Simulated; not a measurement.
## Nudged elastic band run: BFH₄

Input file:

```yaml
crystal:
  periodic: [false, false, false]
  atoms:
    - { symbol: B, position_ang: [0.003542, 0.127556, 0.046923] }
    - { symbol: H, position_ang: [0.001401, 0.556086, 1.182445] }
    - { symbol: H, position_ang: [1.038606, 0.146743, -0.568587] }
    - { symbol: H, position_ang: [-1.043678, 0.077319, -0.546171] }
    - { symbol: F, position_ang: [0.06948, -1.742202, 0.665298] }
    - { symbol: H, position_ang: [0.03655, -1.568102, 1.580492] }
basis:
  gaussian: { orbitals: def2-SVP }
hamiltonian:
  xc: b3lyp
neb:
  order_check: false
  images: 5
  f_tol: 0.2
  max_iterations: 60
  final_atoms:
    - { symbol: B, position_ang: [0.01844042, -0.46807389, -0.60302983] }
    - { symbol: H, position_ang: [-7.763e-05, 0.21062562, 2.36900183] }
    - { symbol: H, position_ang: [1.06669493, 0.12454152, -0.68736688] }
    - { symbol: H, position_ang: [-1.066849, 0.05417087, -0.68387887] }
    - { symbol: F, position_ang: [0.0618299, -1.77455982, -0.42262917] }
    - { symbol: H, position_ang: [0.02586238, -0.54930431, 2.38830293] }
  initial_path:
    images:
      - { positions_ang: [[0.003542, 0.127556, 0.046923], [0.001401, 0.556086, 1.182445], [1.038606, 0.146743, -0.568587], [-1.043678, 0.077319, -0.546171], [0.06948, -1.742202, 0.665298], [0.03655, -1.568102, 1.580492]] }
      - { positions_ang: [[0.00147915, 0.08724734, 0.03361341], [0.00027383, 0.36405189, 1.30388452], [1.03492944, 0.10559739, -0.57514199], [-1.04024669, 0.05506074, -0.55997444], [0.07124449, -1.67394456, 0.60723757], [0.03822077, -1.34061279, 1.55078093]] }
      - { positions_ang: [[-0.00058369, 0.04693867, 0.02030382], [-0.00085333, 0.17201779, 1.42532403], [1.03125287, 0.06445177, -0.58169697], [-1.03681538, 0.03280247, -0.57377788], [0.07300898, -1.60568712, 0.54917713], [0.03989155, -1.11312358, 1.52106986]] }
      - { positions_ang: [[-0.00264654, 0.00663001, 0.00699423], [-0.0019805, -0.02001632, 1.54676355], [1.02757631, 0.02330616, -0.58825196], [-1.03338407, 0.01054421, -0.58758131], [0.07477347, -1.53742968, 0.4911167], [0.04156232, -0.88563438, 1.49135879]] }
      - { positions_ang: [[0.00438245, -0.15160462, -0.19634712], [-0.00134621, 0.05686433, 1.82084297], [1.04061585, 0.05705128, -0.62129027], [-1.04453905, 0.02508643, -0.6196805], [0.07045895, -1.61647306, 0.18653474], [0.03632901, -0.77352436, 1.79034017]] }
      - { positions_ang: [[0.01141143, -0.30983926, -0.39968847], [-0.00071192, 0.13374497, 2.0949224], [1.05365539, 0.0907964, -0.65432857], [-1.05569402, 0.03962865, -0.65177969], [0.06614443, -1.69551644, -0.11804721], [0.03109569, -0.66141433, 2.08932155]] }
      - { positions_ang: [[0.01844042, -0.46807389, -0.60302983], [-7.763e-05, 0.21062562, 2.36900183], [1.06669493, 0.12454152, -0.68736688], [-1.066849, 0.05417087, -0.68387887], [0.0618299, -1.77455982, -0.42262917], [0.02586238, -0.54930431, 2.38830293]] }
```

Launched with:

```bash
$ dft run input.yaml --threads 1 --pin off --max-ram 2048MiB --backend cpu --events-out ev --progress --plain --runs-dir out
```

Output, in part (warnings, iteration lines, the closing report on the highest movable image, with atoms numbered from 0):

```
NEB end point (image 0): max|allowed force component| = 2.077e-3 eV/Å (the criterion of neb.relax_end_points is 4.000e-2)
NEB end point (image 6): max|allowed force component| = 4.684e-3 eV/Å (the criterion of neb.relax_end_points is 4.000e-2)
NEB iter   1: max|band force component| = 6.041e0 eV/Å  barrier→ = 1.7280 eV  barrier← = 3.0503 eV  Δτ_max = 0.2000 Å  (141 SCF iters)
NEB iter   2: max|band force component| = 3.542e0 eV/Å  barrier→ = 0.6040 eV  barrier← = 1.9263 eV  Δτ_max = 0.2000 Å  (127 SCF iters)
NEB iter   3: max|band force component| = 2.757e0 eV/Å  barrier→ = 0.6033 eV  barrier← = 1.9256 eV  Δτ_max = 0.1968 Å  (126 SCF iters)
NEB iter   4: max|band force component| = 4.602e0 eV/Å  barrier→ = 0.9771 eV  barrier← = 2.2994 eV  Δτ_max = 0.1010 Å  (117 SCF iters)
NEB iter   5: max|band force component| = 2.313e0 eV/Å  barrier→ = 0.5320 eV  barrier← = 1.8543 eV  Δτ_max = 0.0849 Å  (108 SCF iters)
NEB iter   6: max|band force component| = 9.365e-1 eV/Å  barrier→ = 0.3671 eV  barrier← = 1.6894 eV  Δτ_max = 0.0487 Å  (107 SCF iters)
NEB iter   7: max|band force component| = 1.001e0 eV/Å  barrier→ = 0.3262 eV  barrier← = 1.6485 eV  CI = image 2  Δτ_max = 0.0661 Å  (111 SCF iters)
NEB iter   8: max|band force component| = 4.196e-1 eV/Å  barrier→ = 0.4021 eV  barrier← = 1.7244 eV  CI = image 2  Δτ_max = 0.0992 Å  (113 SCF iters)
NEB iter   9: max|band force component| = 3.368e-1 eV/Å  barrier→ = 0.3976 eV  barrier← = 1.7199 eV  CI = image 2  Δτ_max = 0.0947 Å  (110 SCF iters)
NEB iter  10: max|band force component| = 9.908e-2 eV/Å  barrier→ = 0.3960 eV  barrier← = 1.7183 eV  CI = image 2  Δτ_max = 0.0000 Å  (211 SCF iters)
Total energy: -3454.31113936 eV, -126.9435929553 hartree
Atom 0 at     0.009927    -0.171409     0.055955 Å, force     0.006907    -0.041289    -0.073712 eV/Å
Atom 1 at     0.004153     0.194365     1.318215 Å, force     0.000732     0.030714     0.029715 eV/Å
Atom 2 at     1.057310     0.122432    -0.449696 Å, force     0.008280    -0.001881     0.012227 eV/Å
Atom 3 at    -1.054139     0.067773    -0.443546 Å, force    -0.010342    -0.006871     0.014584 eV/Å
Atom 4 at     0.053921    -1.736973     0.561575 Å, force    -0.003859     0.095897     0.012560 eV/Å
Atom 5 at     0.034729    -0.878787     1.317896 Å, force    -0.001718    -0.076570     0.004625 eV/Å
Dipole moment:    -0.001203     0.080590     0.267767 e Å
```

The run converged. The threshold of 0.2 eV/Å is loose, so the images may lie well off the minimum-energy path. Another band between the same ends (5 images) ends at a top of the same energy, where a vibrational analysis finds 1 clearly imaginary mode. The orbitals stay closed-shell, which can raise the energy where a bond breaks towards radicals; this wasn't checked here.

Final band (atoms are numbered from 1 in the order of the input):

| image | path coordinate (Å) | energy (kJ/mol) | B1–H2 (Å) | F5–H6 (Å) | B1–F5 (Å) |
| --- | --- | --- | --- | --- | --- |
| 0 | 0.00 | 0.0 | 1.21 | 0.93 | 1.97 |
| 1 | 0.46 | 7.6 | 1.23 | 0.95 | 1.91 |
| 2 | 0.92 | 38.2 | 1.31 | 1.14 | 1.65 |
| 3 | 1.46 | -60.8 | 1.63 | 1.70 | 1.39 |
| 4 | 2.01 | -114.5 | 2.09 | 2.25 | 1.33 |
| 5 | 2.55 | -126.0 | 2.56 | 2.73 | 1.32 |
| 6 | 3.09 | -127.6 | 3.05 | 3.07 | 1.32 |

The run took 31 s on 1 thread of Intel(R) Xeon(R) Platinum 8488C (Sapphire Rapids) (shared host), peak memory 0.13 GiB.
